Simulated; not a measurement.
C4H6F2 (`F[C@@H]1CC[C@H]1F`). The species carries charge 0 and has multiplicity 1.

```csv
atom,x (Å),y (Å),z (Å)
F1,0.900,-1.023,1.798
C2,0.290,-0.097,0.995
C3,-0.943,-0.534,0.202
C4,-0.436,0.371,-0.942
C5,0.958,0.244,-0.324
F6,1.779,1.340,-0.359
H7,0.107,0.808,1.583
H8,-0.872,-1.591,-0.058
H9,-1.922,-0.328,0.632
H10,-0.568,0.034,-1.969
H11,-0.803,1.393,-0.842
H12,1.509,-0.617,-0.715
```

(1) What are the harmonic wavenumbers in cm⁻¹ at PBE0-D4/def2-TZVP (finite differences of forces, unscaled)? (Best estimate.)

(2) Is this a minimum?

(3) Give the ideal-gas thermochemistry at 298.15 K and 1 bar (rigid rotor, harmonic oscillator; point group C2, symmetry number 2).

(4) Rotational constants (cm⁻¹)?

## Answers

(1) The program gave: 159, 271, 340, 436, 526, 597, 801, 820, 943, 943, 1044, 1112, 1122, 1138, 1182, 1200, 1238, 1254, 1273, 1287, 1370, 1423, 1475, 1500, 3078, 3088, 3098, 3101, 3158, 3168.

(2) Yes, all 30 modes are real.

(3) Zero-point energy 252.1 kJ/mol; H(298) − E = 268.7 kJ/mol; entropy 305.8 J/(mol·K), of which translation 165.3, rotation 105.4, vibration 35.2; G(298) − E = 177.5 kJ/mol.

(4) 0.1629, 0.115, 0.07385.

Wall times of runs on this molecule (12 atoms): PBE0-D4/def2-TZVP relaxation, 7.5 s; PBE0-D4/def2-TZVP vibrational analysis, 68 s. They ran on 4 threads of AMD EPYC 9R45. The hosts were shared, so the times are rough. The program was a development build.
